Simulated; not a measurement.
How the surface energy of the (11-20) face (lowest termination tried) of wurtzite GaN moves with the method

No measured value is used here.

Problem. Put these levels in order of the surface energy of the (11-20) face (lowest termination tried) that they give for wurtzite GaN, smallest first: PBE, PBEsol, r²SCAN.

Solution. PBE (1.63 J/m²), PBEsol (1.87 J/m²), r²SCAN (1.96 J/m²)

Computed faces are unreconstructed. Each level is taken at its own relaxed cell. The program's density-functional and Hartree–Fock values are scalar-relativistic unless marked +SOC, with PAW data made under PBE.
